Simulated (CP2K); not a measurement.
# CF4 (tetrafluoromethane), step by step

We compute energy and gradient (singlet CF4, PBE/TZV2P-MOLOPT-PBE-GTH), then energy and forces (doublet [CF4]+, UPBE/TZV2P-MOLOPT-PBE-GTH), then energy and forces (singlet CF4, PBE/TZV2P-MOLOPT-PBE-GTH), then energy and forces (doublet [CF4]+, UPBE/TZV2P-MOLOPT-PBE-GTH), then energy and forces (singlet CF4, PBE/TZV2P-MOLOPT-PBE-GTH), then energy and forces (doublet [CF4]+, UPBE/TZV2P-MOLOPT-PBE-GTH) of CF4. The setting varied is the overall precision threshold. 

The calculation is run with CP2K 2026.2.

6 further runs of the same task are left out: 6 set aside as unsound or not needed.

## Step 1: The system as given

CF4 has 5 atoms, charge 0, and is taken as a singlet. As SMILES, `FC(F)(F)F`. The shape is that of a PBE0-D4/def2-TZVP optimisation.

Bond lengths: F1–C2 1.318 Å, C2–F3 1.318 Å, C2–F4 1.318 Å, C2–F5 1.318 Å. Angles: F1–C2–F3 109.5°, F1–C2–F4 109.5°, F1–C2–F5 109.5°, F3–C2–F4 109.5°, F3–C2–F5 109.5°, F4–C2–F5 109.5°.

## Step 2: Energy and gradient at PBE/TZV2P-MOLOPT-PBE-GTH (core potential) (run 1)

The input, mol.inp:

```
&GLOBAL
 PROJECT mol
 RUN_TYPE ENERGY_FORCE
 PRINT_LEVEL MEDIUM
&END GLOBAL

&FORCE_EVAL
 METHOD QUICKSTEP
 &DFT
  BASIS_SET_FILE_NAME BASIS_MOLOPT_UZH
  POTENTIAL_FILE_NAME POTENTIAL_UZH
  &QS
   METHOD GPW
   EPS_DEFAULT 1.0E-10
  &END QS
  # real-space grids
  &MGRID
   CUTOFF 400
   REL_CUTOFF 50
   NGRIDS 4
  &END MGRID
  &POISSON
   PERIODIC NONE
   POISSON_SOLVER MULTIPOLE
  &END POISSON
  # self-consistent field
  &SCF
   SCF_GUESS ATOMIC
   EPS_SCF 1.0E-06
   MAX_SCF 100
   ADDED_MOS 5
   &DIAGONALIZATION
    ALGORITHM STANDARD
   &END DIAGONALIZATION
   &MIXING
    METHOD PULAY_MIXING
    ALPHA 0.2
    NBUFFER 8
   &END MIXING
  &END SCF
  # exchange and correlation
  &XC
   &XC_FUNCTIONAL
    &GGA_X_PBE
    &END GGA_X_PBE
    &GGA_C_PBE
    &END GGA_C_PBE
   &END XC_FUNCTIONAL
  &END XC
  &PRINT
   &MOMENTS
    PERIODIC F
    REFERENCE COM
    MAX_MOMENT 1
   &END MOMENTS
   &MO ON
    ENERGIES T
    OCCUPATION_NUMBERS T
    NDIGITS 6
    &EACH
     QS_SCF 0
    &END EACH
    ADD_LAST NUMERIC
   &END MO
   &HIRSHFELD OFF
   &END HIRSHFELD
  &END PRINT
 &END DFT
 # atoms, cell and kinds
 &SUBSYS
  # box in angstrom
  &CELL
   ABC 9 9 9
   PERIODIC NONE
  &END CELL
  &COORD
   UNIT bohr
   F     -1.6064562     0.0478101     1.8698840
   C      0.0188973    -0.0277790    -0.0156847
   F      2.1873580    -0.9473197     0.7938739
   F     -0.8768329    -1.4853247    -1.8258534
   F      0.3715202     2.2733405    -0.9008324
  &END COORD
  &TOPOLOGY
   &CENTER_COORDINATES
   &END CENTER_COORDINATES
  &END TOPOLOGY
  &KIND F
   BASIS_SET TZV2P-MOLOPT-PBE-GTH-q7
   POTENTIAL GTH-PBE-q7
  &END KIND
  &KIND C
   BASIS_SET TZV2P-MOLOPT-PBE-GTH-q4
   POTENTIAL GTH-PBE-q4
  &END KIND
 &END SUBSYS
 &PRINT
  &FORCES ON
  &END FORCES
 &END PRINT
&END FORCE_EVAL
```

Launch:

```console
$ OMP_NUM_THREADS=2 cp2k.psmp -i mol.inp > mol.out 2>&1
```

Standard output:

```text
CP2K| version string:                                       CP2K version 2026.2
[...]
 GLOBAL| Method name                                                        CP2K
[...]
 GLOBAL| Run type                                                   ENERGY_FORCE
[...]
 DFT| Spin restricted Kohn-Sham (RKS) calculation                            RKS
 DFT| Multiplicity                                                             1
[...]
 DFT| Charge                                                                   0
[...]
 FUNCTIONAL| GGA_X_PBE:
[...]
 FUNCTIONAL| GGA_C_PBE:
[...]
 QS| Method:                                                                 GPW
[...]
 QS| Density cutoff [a.u.]:                                                200.0
[...]
 QS| Relative density cutoff [a.u.]:                                        25.0
[...]
                             - Atoms:                                          5
[...]
                             - Spherical basis functions:                    145
[...]
 Number of electrons:                                                         32
[...]
     1 NoMix/Diag. 0.20E+00    0.7     0.92328820      -102.9295286995 -1.03E+02
[...]
    13 Pulay/Diag. 0.20E+00    0.9     0.00000042      -102.6727507138 -1.75E-06
  *** SCF run converged in    13 steps ***
[...]
  Overlap energy of the core charge distribution:               0.00000002354497
  Self energy of the core charge distribution:               -270.74483357518955
  Core Hamiltonian energy:                                     76.80952223269458
  Hartree energy:                                             111.68519650210486
  Exchange-correlation energy:                                -20.42263589695336
  Total energy:                                              -102.67275071379848
[...]
                     Mulliken Population Analysis
 #  Atom  Element  Kind  Atomic population                           Net charge
       1     F        1          7.243379                             -0.243379
       2     C        2          3.026494                              0.973506
       3     F        1          7.243480                             -0.243480
       4     F        1          7.243275                             -0.243275
       5     F        1          7.243372                             -0.243372
 # Total charge                             32.000000                 -0.000000
[...]
  Dipole moment [Debye]
    X=  0.2390565E-03 Y=  0.1060373E-02 Z=  0.5981127E-03  Total=      0.0012407
  Decoupling Energy:                                              -0.0000003816
 ENERGY| Total FORCE_EVAL ( QS ) energy [hartree]           -102.672750098014575
 FORCES| Atomic forces [hartree/bohr]
 FORCES|   Atom     x               y               z               |f|
 FORCES|      1 -1.77760655E-02  2.28333833E-03  2.30421066E-02   2.91914511E-02
 FORCES|      2  9.00066852E-05  5.17746926E-05 -8.41245642E-06   1.04175773E-04
 FORCES|      3  2.63848003E-02 -9.97568562E-03  8.92992920E-03   2.95874235E-02
 FORCES|      4 -5.39164779E-03 -1.27073296E-02 -2.20360778E-02   2.60025924E-02
 FORCES|      5  4.77794150E-03  2.81289152E-02 -1.02305945E-02   3.03105536E-02
 FORCES| Sum     8.08503521E-03  7.78101308E-03 -3.03048876E-04
 FORCES| Total atomic force                                       1.12251413E-02
[...]
```

It took 13 s on 2 threads of Arm Neoverse V1, shared host; peak memory 1.2 GiB.

## Step 3: The doublet cation: energy and forces at UPBE/TZV2P-MOLOPT-PBE-GTH (core potential) (run 2)

The input, qs.inp:

```
&GLOBAL
 PROJECT qs
 RUN_TYPE ENERGY_FORCE
 PRINT_LEVEL MEDIUM
&END

&FORCE_EVAL
 METHOD QS
 &DFT
  BASIS_SET_FILE_NAME BASIS_MOLOPT_UZH
  POTENTIAL_FILE_NAME POTENTIAL_UZH
  CHARGE 1
  MULTIPLICITY 2
  SPIN_POLARIZED T
  &QS
   METHOD GPW
   EPS_DEFAULT 1.0E-10
  &END
  &MGRID
   CUTOFF 400
   REL_CUTOFF 50
   NGRIDS 4
  &END
  &POISSON
   PERIODIC NONE
   POISSON_SOLVER MULTIPOLE
  &END
  &SCF
   SCF_GUESS ATOMIC
   EPS_SCF 1.0E-06
   MAX_SCF 30
   &OT ON
    MINIMIZER DIIS
    PRECONDITIONER FULL_ALL
   &END
   &OUTER_SCF
    EPS_SCF 1.0E-06
    MAX_SCF 5
   &END
  &END
  &XC
   &XC_FUNCTIONAL
    &GGA_X_PBE
    &END
    &GGA_C_PBE
    &END
   &END
  &END
  &PRINT
   &MOMENTS
    PERIODIC F
    REFERENCE COM
    MAX_MOMENT 1
   &END
   &MO_CUBES
    NLUMO 5
    NHOMO -1
    WRITE_CUBE F
   &END
   &HIRSHFELD OFF
   &END
  &END
 &END
 &SUBSYS
  &CELL
   ABC [angstrom] 9 9 9
   PERIODIC NONE
  &END
  &COORD
   UNIT bohr
   F     -1.6064562     0.0478101     1.8698840
   C      0.0188973    -0.0277790    -0.0156847
   F      2.1873580    -0.9473197     0.7938739
   F     -0.8768329    -1.4853247    -1.8258534
   F      0.3715202     2.2733405    -0.9008324
  &END
  &TOPOLOGY
   &CENTER_COORDINATES
   &END
  &END
  &KIND F
   BASIS_SET TZV2P-MOLOPT-PBE-GTH-q7
   POTENTIAL GTH-PBE-q7
  &END
  &KIND C
   BASIS_SET TZV2P-MOLOPT-PBE-GTH-q4
   POTENTIAL GTH-PBE-q4
  &END
 &END
 &PRINT
  &FORCES ON
  &END
 &END
&END
```

Launch:

```console
$ OMP_NUM_THREADS=2 cp2k.psmp qs.inp > qs.out
```

Standard output (excerpt; [...] marks lines left out):

```text
CP2K| version string:                                       CP2K version 2026.2
[...]
 GLOBAL| Method name                                                        CP2K
[...]
 GLOBAL| Run type                                                   ENERGY_FORCE
[...]
 DFT| Spin unrestricted (spin-polarized) Kohn-Sham calculation               UKS
 DFT| Multiplicity                                                             2
[...]
 DFT| Charge                                                                   1
[...]
 FUNCTIONAL| GGA_X_PBE:
[...]
 FUNCTIONAL| GGA_C_PBE:
[...]
 QS| Method:                                                                 GPW
[...]
 QS| Density cutoff [a.u.]:                                                200.0
[...]
 QS| Relative density cutoff [a.u.]:                                        25.0
[...]
                             - Atoms:                                          5
[...]
                             - Spherical basis functions:                    145
[...]
 Number of electrons:                                                         16
[...]
     1 OT DIIS     0.15E+00    1.4     0.07042673       -99.6903503179 -9.97E+01
[...]
    14 OT DIIS     0.15E+00    1.5     0.00000081      -102.1403953684 -2.21E-09
  *** SCF run converged in    14 steps ***
[...]
  Overlap energy of the core charge distribution:               0.00000002354497
  Self energy of the core charge distribution:               -270.74483357518955
  Core Hamiltonian energy:                                     76.00747382729639
  Hartree energy:                                             112.53214580430603
  Exchange-correlation energy:                                -19.93518144833842
  Total energy:                                              -102.14039536838055
[...]
                     Mulliken Population Analysis
 #  Atom  Element  Kind  Atomic population (alpha,beta) Net charge  Spin moment
       1     F        1         3.642654     3.384529    -0.027183     0.258125
       2     C        2         1.429626     1.461019     1.109355    -0.031393
       3     F        1         3.642581     3.384997    -0.027577     0.257584
       4     F        1         3.642529     3.384788    -0.027317     0.257741
[...]
  Dipole moment [Debye]
    X= -0.1844986E-02 Y=  0.8934521E-03 Z=  0.8988542E-03  Total=      0.0022383
[...]
 HOMO - LUMO gap [eV] :    0.145087
[...]
 ENERGY| Total FORCE_EVAL ( QS ) energy [hartree]           -102.140395369231854
[...]
```

Run time: 2.7 min. Hardware: 2 threads of Arm Neoverse V1, shared host; peak memory 0.97 GiB.

Runs 3 to 5 aren't shown in full; the table further down has their settings and results.

## Step 4: The doublet cation: energy and forces at UPBE/TZV2P-MOLOPT-PBE-GTH (core potential) (run 6)

mol.inp, as its differences from that of step 2:

```diff
@@ -11,5 +11,9 @@
   POTENTIAL_FILE_NAME POTENTIAL_UZH
+  CHARGE 1
+  MULTIPLICITY 2
+  UKS T
+  # Quickstep
   &QS
    METHOD GPW
-   EPS_DEFAULT 1.0E-10
+   EPS_DEFAULT 1.0E-14
   &END QS
@@ -29,14 +33,12 @@
    EPS_SCF 1.0E-06
-   MAX_SCF 100
-   ADDED_MOS 5
-   &DIAGONALIZATION
-    ALGORITHM STANDARD
-   &END DIAGONALIZATION
-   &MIXING
-    METHOD PULAY_MIXING
-    ALPHA 0.2
-    NBUFFER 8
-   &END MIXING
+   MAX_SCF 30
+   &OT
+    MINIMIZER DIIS
+    PRECONDITIONER FULL_ALL
+   &END OT
+   &OUTER_SCF
+    EPS_SCF 1.0E-06
+    MAX_SCF 5
+   &END OUTER_SCF
   &END SCF
-  # exchange and correlation
   &XC
@@ -49,2 +51,3 @@
   &END XC
+  # extra output
   &PRINT
@@ -55,11 +58,7 @@
    &END MOMENTS
-   &MO ON
-    ENERGIES T
-    OCCUPATION_NUMBERS T
-    NDIGITS 6
-    &EACH
-     QS_SCF 0
-    &END EACH
-    ADD_LAST NUMERIC
-   &END MO
+   &MO_CUBES
+    NLUMO 5
+    NHOMO -1
+    WRITE_CUBE F
+   &END MO_CUBES
    &HIRSHFELD OFF
@@ -68,5 +67,4 @@
  &END DFT
- # atoms, cell and kinds
  &SUBSYS
-  # box in angstrom
+  # vacuum box
   &CELL
@@ -96,2 +94,3 @@
  &END SUBSYS
+ # extra output
  &PRINT
```

Launch:

```console
$ OMP_NUM_THREADS=2 cp2k.psmp mol.inp > mol.out
```

Standard output (excerpt; [...] marks lines left out):

```text
CP2K| version string:                                       CP2K version 2026.2
[...]
 GLOBAL| Method name                                                        CP2K
[...]
 GLOBAL| Run type                                                   ENERGY_FORCE
[...]
 DFT| Spin unrestricted (spin-polarized) Kohn-Sham calculation               UKS
 DFT| Multiplicity                                                             2
[...]
 DFT| Charge                                                                   1
[...]
 FUNCTIONAL| GGA_X_PBE:
[...]
 FUNCTIONAL| GGA_C_PBE:
[...]
 QS| Method:                                                                 GPW
[...]
 QS| Density cutoff [a.u.]:                                                200.0
[...]
 QS| Relative density cutoff [a.u.]:                                        25.0
[...]
                             - Atoms:                                          5
[...]
                             - Spherical basis functions:                    145
[...]
 Number of electrons:                                                         16
[...]
     1 OT DIIS     0.15E+00    1.4     0.07042673       -99.6903502811 -9.97E+01
[...]
    14 OT DIIS     0.15E+00    1.5     0.00000080      -102.1403952930 -9.90E-10
  *** SCF run converged in    14 steps ***
[...]
  Overlap energy of the core charge distribution:               0.00000002354497
  Self energy of the core charge distribution:               -270.74483357518955
  Core Hamiltonian energy:                                     76.00747428738330
  Hartree energy:                                             112.53214540630292
  Exchange-correlation energy:                                -19.93518143504035
  Total energy:                                              -102.14039529299868
[...]
                     Mulliken Population Analysis
 #  Atom  Element  Kind  Atomic population (alpha,beta) Net charge  Spin moment
       1     F        1         3.642652     3.384532    -0.027183     0.258120
       2     C        2         1.429627     1.461018     1.109355    -0.031391
       3     F        1         3.642582     3.384995    -0.027577     0.257587
       4     F        1         3.642532     3.384785    -0.027317     0.257746
[...]
  Dipole moment [Debye]
    X= -0.1848226E-02 Y=  0.8879339E-03 Z=  0.9078859E-03  Total=      0.0022425
[...]
 HOMO - LUMO gap [eV] :    0.145087
[...]
 ENERGY| Total FORCE_EVAL ( QS ) energy [hartree]           -102.140395292513503
[...]
```

Wall time 2.7 min (2 threads of Arm Neoverse V1, shared host); peak memory 0.96 GiB.

## Step 5: The series

| run | level | overall precision threshold | iteration cap | partner | energy (Eh) | HOMO energy (eV) | LUMO energy (eV) | wall time |
| --- | --- | --- | --- | --- | --- | --- | --- | --- |
| 1 | PBE/TZV2P-MOLOPT-PBE-GTH (core potential) | 1e-10 | 100 | base | -102.672750 | -10.36 | 2.61 | 13 s |
| 2 | UPBE/TZV2P-MOLOPT-PBE-GTH (core potential) | 1e-10 | 30 | cation | -102.140395 | -18.80 | -18.65 | 2.7 min |
| 3 | PBE/TZV2P-MOLOPT-PBE-GTH (core potential) | 1e-12 | 100 | base | -102.672750 | -10.36 | 2.61 | 14 s |
| 4 | UPBE/TZV2P-MOLOPT-PBE-GTH (core potential) | 1e-12 | 30 | cation | -102.140395 | -18.80 | -18.65 | 2.7 min |
| 5 | PBE/TZV2P-MOLOPT-PBE-GTH (core potential) | 1e-14 | 100 | base | -102.672750 | -10.36 | 2.61 | 14 s |
| 6 | UPBE/TZV2P-MOLOPT-PBE-GTH (core potential) | 1e-14 | 30 | cation | -102.140395 | -18.80 | -18.65 | 2.7 min |

## Step 6: Results

```
                                                 quantity          value
                      doublet cation, run 6: total energy  -102.14040 Eh
doublet cation, run 6: HOMO energy (highest over α and β)      -18.80 eV
 doublet cation, run 6: LUMO energy (lowest over α and β)      -18.65 eV
                              doublet cation, run 6: ⟨S²⟩          0.752
       vertical ionisation energy (to the doublet cation)      14.486 eV
```

In words: The vertical ionisation energy comes to 14.49 eV (1398 kJ/mol). The negative HOMO energy of the first species, 10.36 eV, lies 4.13 eV below that difference. All runs together took 8.7 min, the longest 2.7 min.
